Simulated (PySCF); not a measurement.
Method: TPSSh-D3(BJ)/def2-TZVP // CAM-B3LYP-D3(BJ)/def2-TZVP (PySCF). Isolated molecules, 0 K electronic values unless said otherwise. One relaxed conformer stands for a flexible species; it need not be the lowest. Delta-SCF ions had no search for a lower state. Excitations are Tamm–Dancoff values on a coarser integration grid. The basis has no diffuse functions, so Rydberg states are missing or too high.

Reference species (SMILES): `C(=C/C)/C` (neutral, multiplicity 1).

* **HOMO–LUMO gap**: 6.66 eV
* **T1 excitation (TDA)**: 4.51 eV
* **HOMO**: -6.29 eV
* **vertical ionisation energy (Delta-SCF)**: 9.03 eV

After one change: the HOMO–LUMO gap increases by 0.05 eV; the T1 excitation (TDA) stays essentially unchanged; the HOMO falls by 0.43 eV; the vertical ionisation energy (Delta-SCF) increases by 0.49 eV.

Q: What was changed between the two runs? The new species is one of these.
A) `C=CCC` (C–C–C–C torsion 120°)
B) `C=C(C)C`
C) `C/C=C/C`
D) `CC1CC1`

A: A, `C=CCC` (C–C–C–C torsion 120°)
